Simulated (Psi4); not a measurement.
# B3LYP/cc-pVDZ run of PF5 (pentafluorophosphorane), part 2 of 2

Psi4 1.11. Earlier steps stand in the parts before.

### Step 3. The doublet cation: a single-point energy at UB3LYP/cc-pVDZ

File f5p.xyz:

```xyz
6
F5P
F     -0.029730    -1.188600     0.981750
P      0.000000     0.000000     0.000000
F     -1.313890     0.531260    -0.607420
F      0.153700    -1.003060    -1.209740
F      1.343610     0.657350    -0.374340
F     -0.153690     1.003060     1.209740
```

File f5p_ase.py:

```python
import numpy as np
from ase.calculators.psi4 import Psi4
from ase.io import read

mol = read('f5p.xyz')
calc = Psi4(atoms=mol, method='b3lyp', basis='cc-pVDZ', memory='2200MB', num_threads=1, charge=1, multiplicity=2, label='psi4-calc', reference='uks')
calc.psi4.set_options({'puream': True, 'e_convergence': 1e-09, 'd_convergence': 1e-08, 'scf_type': 'pk', 'dft_radial_points': 99, 'dft_spherical_points': 590, 'maxiter': 100})
mol.calc = calc

print(f'energy: {mol.get_potential_energy():.6f} eV')
```

On the command line:

```
$ python f5p_ase.py
```

psi4-calc.dat:

```text
=> Loading Basis Set <=

    Name: CC-PVDZ
    Role: ORBITAL
    Keyword: BASIS

         ---------------------------------------------------------
                                   SCF
                              UKS Reference
                        1 Threads,   2098 MiB Core
         ---------------------------------------------------------

  ==> Geometry <==

    Molecular point group: c1
    Full point group: C1

    Geometry (in Angstrom), charge = 1, multiplicity = 2:

       Center              X                  Y                   Z               Mass
    ------------   -----------------  -----------------  -----------------  -----------------
         F           -0.029730000000    -1.188601508219     0.981751508219    18.998403162730
         P            0.000000000000    -0.000001508219     0.000001508219    30.973761998420
         F           -1.313890000000     0.531258491781    -0.607418491781    18.998403162730
         F            0.153700000000    -1.003061508219    -1.209738491781    18.998403162730
         F            1.343610000000     0.657348491781    -0.374338491781    18.998403162730
         F           -0.153690000000     1.003058491781     1.209741508219    18.998403162730

  Running in c1 symmetry.

  Rotational constants: A =      0.12440  B =      0.10375  C =      0.10375 [cm^-1]
  Rotational constants: A =   3729.55711  B =   3110.27357  C =   3110.24630 [MHz]
  Nuclear repulsion =  407.732982452715078

  Charge       = 1
  Multiplicity = 2
  Electrons    = 59
  Nalpha       = 30
  Nbeta        = 29

  ==> Algorithm <==

  SCF Algorithm Type is PK.
  DIIS enabled.
  MOM disabled.
  Fractional occupation disabled.
  Guess Type is SAD.
  Energy threshold   = 1.00e-09
  Density threshold  = 1.00e-08
  Integral threshold = 1.00e-12

  ==> Primary Basis <==

  Basis Set: CC-PVDZ
    Blend: CC-PVDZ
    Number of shells: 38
    Number of basis functions: 88
    Number of Cartesian functions: 94
    Spherical Harmonics?: true
    Max angular momentum: 2

  ==> DFT Potential <==

   => LibXC <=

    Version 7.1.2

   => Composite Functional: B3LYP <=

    B3LYP Hyb-GGA Exchange-Correlation Functional

    Deriv               =              1
    GGA                 =           TRUE
    Meta                =          FALSE

    Exchange Hybrid     =           TRUE
    MP2 Hybrid          =          FALSE

   => Exchange Functionals <=

    0.0800   Slater exchange
    0.7200         Becke 88

   => Exact (HF) Exchange <=

    0.2000               HF

   => Correlation Functionals <=

    0.1900   Vosko, Wilk & Nusair (VWN5_RPA)
    0.8100   Lee, Yang & Parr

   => LibXC Density Thresholds  <==

    XC_HYB_GGA_XC_B3LYP:  1.00E-15

   => Molecular Quadrature <=

    Radial Scheme          =       TREUTLER
    Pruning Scheme         =           NONE
    Nuclear Scheme         =       TREUTLER

    Blocking Scheme        =         OCTREE
    BS radius alpha        =              1
    Pruning alpha          =              1
    Radial Points          =             99
    Spherical Points       =            590
    Total Points           =         334111
    Total Blocks           =           2478
    Max Points             =            256
    Max Functions          =             88
    Weights Tolerance      =       1.00E-15

  ==> Integral Setup <==

  Using in-core PK algorithm.
   Calculation information:
      Number of atoms:                   6
      Number of AO shells:              38
      Number of primitives:            160
      Number of atomic orbitals:        94
      Number of basis functions:        88

      Integral cutoff                 1.00e-12
      Number of threads:                 1

  Performing in-core PK
  Using 15338972 doubles for integral storage.
  We computed 256090 shell quartets total.
  Whereas there are 274911 unique shell quartets.

  ==> DiskJK: Disk-Based J/K Matrices <==

    J tasked:                  Yes
    K tasked:                  Yes
    wK tasked:                  No
    Memory [MiB]:              898
    Schwarz Cutoff:          1E-12

  Cached 100.0% of DFT collocation blocks in 0.659 [GiB].

  Minimum eigenvalue in the overlap matrix is 2.7716773488E-02.
  Reciprocal condition number of the overlap matrix is 8.4645154885E-03.
    Using symmetric orthogonalization.

  ==> Pre-Iterations <==

  SCF Guess: Superposition of Atomic Densities via on-the-fly atomic UHF (no occupation information).

   -------------------------
    Irrep   Nso     Nmo
   -------------------------
     A         88      88
   -------------------------
    Total      88      88
   -------------------------

  ==> Iterations <==

                        Total Energy        Delta E     RMS |[F,P]|

   @UKS iter SAD:  -840.75408990075312   -8.40754e+02   0.00000e+00
   @UKS iter   1:  -840.04504602442034    7.09044e-01   6.20777e-03 DIIS/ADIIS
   @UKS iter   2:  -839.84395383156016    2.01092e-01   1.08075e-02 DIIS/ADIIS
   @UKS iter   3:  -840.12600364950606   -2.82050e-01   3.36762e-03 DIIS/ADIIS
   @UKS iter   4:  -840.15608637236107   -3.00827e-02   4.31560e-04 DIIS/ADIIS
   @UKS iter   5:  -840.15563045943270    4.55913e-04   5.98355e-04 DIIS/ADIIS
   @UKS iter   6:  -840.15660538399698   -9.74925e-04   1.42747e-04 DIIS/ADIIS
   @UKS iter   7:  -840.15666518155604   -5.97976e-05   9.06893e-05 DIIS
   @UKS iter   8:  -840.15668909086185   -2.39093e-05   3.00170e-05 DIIS
   @UKS iter   9:  -840.15670369699728   -1.46061e-05   3.23940e-05 DIIS
   @UKS iter  10:  -840.15671300186295   -9.30487e-06   4.22580e-05 DIIS
   @UKS iter  11:  -840.15672229932397   -9.29746e-06   3.33816e-05 DIIS
   @UKS iter  12:  -840.15674343634646   -2.11370e-05   2.61026e-05 DIIS
   @UKS iter  13:  -840.15677073165671   -2.72953e-05   7.31786e-06 DIIS
   @UKS iter  14:  -840.15677241806304   -1.68641e-06   3.80053e-06 DIIS
   @UKS iter  15:  -840.15677272912160   -3.11059e-07   1.99500e-06 DIIS
   @UKS iter  16:  -840.15677282564172   -9.65201e-08   1.15109e-06 DIIS
   @UKS iter  17:  -840.15677281804471    7.59701e-09   1.08803e-06 DIIS
   @UKS iter  18:  -840.15677283068214   -1.26374e-08   2.97399e-07 DIIS
   @UKS iter  19:  -840.15677283073671   -5.45697e-11   1.71220e-07 DIIS
   @UKS iter  20:  -840.15677283116997   -4.33261e-10   1.07257e-07 DIIS
   @UKS iter  21:  -840.15677283120453   -3.45608e-11   3.98169e-08 DIIS
   @UKS iter  22:  -840.15677283120863   -4.09273e-12   1.94128e-08 DIIS
   @UKS iter  23:  -840.15677283120965   -1.02318e-12   2.21161e-09 DIIS
  Energy and wave function converged.

  ==> Post-Iterations <==

   Electrons on quadrature grid:
      Nalpha   =   29.9999991627 ; deviation = -8.373e-07
      Nbeta    =   28.9999993039 ; deviation = -6.961e-07
      Ntotal   =   58.9999984666 ; deviation = -1.533e-06

   @Spin Contamination Metric:   3.630609102E-03
   @S^2 Expected:                7.500000000E-01
   @S^2 Observed:                7.536306091E-01
   @S   Expected:                5.000000000E-01
   @S   Observed:                5.000000000E-01

    Orbital Energies [Eh]
    ---------------------

    Alpha Occupied:

       1A    -77.684498     2A    -25.099488     3A    -25.070900
       4A    -25.070877     5A    -25.055547     6A    -25.055534
       7A     -7.124540     8A     -5.288637     9A     -5.287935
      10A     -5.287576    11A     -1.655724    12A     -1.587324
      13A     -1.576209    14A     -1.562555    15A     -1.527509
      16A     -1.012368    17A     -0.914640    18A     -0.912322
      19A     -0.896821    20A     -0.863993    21A     -0.835342
      22A     -0.810483    23A     -0.802898    24A     -0.793152
      25A     -0.772989    26A     -0.769451    27A     -0.759080
      28A     -0.750413    29A     -0.742611    30A     -0.721910

    Alpha Virtual:

      31A     -0.269048    32A     -0.186394    33A     -0.185034
      34A     -0.067366    35A      0.058318    36A      0.111772
      37A      0.114099    38A      0.132589    39A      0.195811
      40A      0.204788    41A      0.436354    42A      0.443006
      43A      0.576565    44A      0.720539    45A      0.740284
      46A      0.826851    47A      0.842314    48A      0.857017
      49A      0.878608    50A      0.882519    51A      0.937176
      52A      0.940335    53A      0.960269    54A      1.064965
      55A      1.084976    56A      1.102135    57A      1.113606
      58A      1.247172    59A      1.766741    60A      1.893749
      61A      1.910011    62A      2.014272    63A      2.106458
      64A      3.140620    65A      3.142448    66A      3.154180
      67A      3.158314    68A      3.168848    69A      3.170265
      70A      3.174270    71A      3.188302    72A      3.188634
      73A      3.189152    74A      3.190432    75A      3.199381
      76A      3.201086    77A      3.209224    78A      3.213996
      79A      3.219105    80A      3.353311    81A      3.364128
      82A      3.466664    83A      3.491594    84A      3.510621
      85A      3.514071    86A      3.724793    87A      3.741398
      88A      3.870275

    Beta Occupied:

       1A    -77.684683     2A    -25.091691     3A    -25.060564
       4A    -25.060544     5A    -25.052048     6A    -25.052036
       7A     -7.124773     8A     -5.288924     9A     -5.288139
      10A     -5.287908    11A     -1.641528    12A     -1.572224
      13A     -1.554381    14A     -1.551249    15A     -1.506748
      16A     -1.005310    17A     -0.900266    18A     -0.900116
      19A     -0.892898    20A     -0.820010    21A     -0.814069
      22A     -0.804549    23A     -0.792863    24A     -0.784831
      25A     -0.753410    26A     -0.742516    27A     -0.729267
      28A     -0.708384    29A     -0.701152

    Beta Virtual:

      30A     -0.642095    31A     -0.264431    32A     -0.184837
      33A     -0.179503    34A     -0.058977    35A      0.058955
      36A      0.113013    37A      0.114392    38A      0.134755
      39A      0.205062    40A      0.206492    41A      0.438123
      42A      0.443533    43A      0.580758    44A      0.742756
      45A      0.747647    46A      0.843844    47A      0.846074
      48A      0.865733    49A      0.881320    50A      0.886422
      51A      0.939591    52A      0.943223    53A      0.964857
      54A      1.090399    55A      1.092918    56A      1.117017
      57A      1.117516    58A      1.258167    59A      1.777859
      60A      1.900545    61A      1.913855    62A      2.026438
      63A      2.112169    64A      3.145183    65A      3.165375
      66A      3.176026    67A      3.182620    68A      3.182689
      69A      3.182979    70A      3.191900    71A      3.210463
      72A      3.210507    73A      3.211006    74A      3.215965
      75A      3.218942    76A      3.219021    77A      3.222430
      78A      3.223969    79A      3.231853    80A      3.358321
      81A      3.371067    82A      3.475845    83A      3.514607
      84A      3.521513    85A      3.524310    86A      3.731565
      87A      3.745112    88A      3.883629

    Final Occupation by Irrep:
              A
    DOCC [    29 ]
    SOCC [     1 ]
    NA   [    30 ]
    NB   [    29 ]

  @UKS Final Energy:  -840.15677283120965

   => Energetics <=

    Nuclear Repulsion Energy =            407.7329824527150777
    One-Electron Energy =               -1960.8117094107269622
    Two-Electron Energy =                 773.7524754988971836
    DFT Exchange-Correlation Energy =     -60.8305213720949425
    Empirical Dispersion Energy =           0.0000000000000000
    VV10 Nonlocal Energy =                  0.0000000000000000
    Total Energy =                       -840.1567728312096506

  UHF NO Occupations:
  HONO-2 :   28  A 1.9995342
  HONO-1 :   29  A 1.9990726
  HONO-0 :   30  A 1.0000000
  LUNO+0 :   31  A 0.0009274
  LUNO+1 :   32  A 0.0004658
  LUNO+2 :   33  A 0.0001857
  LUNO+3 :   34  A 0.0000586

Computation Completed

Properties will be evaluated at   0.000000,   0.000000,   0.000000 [a0]

Properties computed using the SCF density matrix

 Multipole Moments:

 ------------------------------------------------------------------------------------
     Multipole            Electronic (a.u.)      Nuclear  (a.u.)        Total (a.u.)
 ------------------------------------------------------------------------------------

 L = 1.  Multiply by 2.5417464519 to convert [e a0] to [Debye]
 Dipole X            :          0.1681060           -0.0000000            0.1681060
 Dipole Y            :          0.0822198           -0.0000009            0.0822189
 Dipole Z            :         -0.0468168            0.0000009           -0.0468158
 Magnitude           :                                                    0.1929023

 ------------------------------------------------------------------------------------

	total time  =         35 seconds =       0.58 minutes
```

The script printed:

```text
energy: -22861.830266 eV
```

It took 38 s on 1 thread of Intel Xeon Platinum 8375C at 2.90GHz (Ice Lake), shared host; peak memory 1.1 GiB.

### Step 4. What came out

What follows sums up all 2 parts.

Level: B3LYP/cc-pVDZ.

| quantity | value |
| --- | --- |
| singlet PF5: total energy | -840.68643 Eh |
| singlet PF5: dipole moment | 0.00 D |
| singlet PF5: HOMO energy | -11.33 eV |
| singlet PF5: LUMO energy | 0.57 eV |
| singlet PF5: HOMO–LUMO gap | 11.91 eV |
| singlet PF5: largest force on an atom | 2.375 eV/Å |
| doublet cation: total energy | -840.15677 Eh |
| doublet cation: HOMO energy (highest over α and β) | -19.08 eV |
| doublet cation: LUMO energy (lowest over α and β) | -17.47 eV |
| doublet cation: ⟨S²⟩ | 0.754 |
| vertical ionisation energy (to the doublet cation) | 14.413 eV |

**Reading.** Removing an electron at fixed nuclei costs 14.41 eV (1391 kJ/mol). The largest force (singlet PF5) is 2.37 eV/Å: the shape isn't a stationary point for this species at this level. −ε(HOMO) before ionisation, 11.33 eV, is 3.08 eV below this ionisation energy.
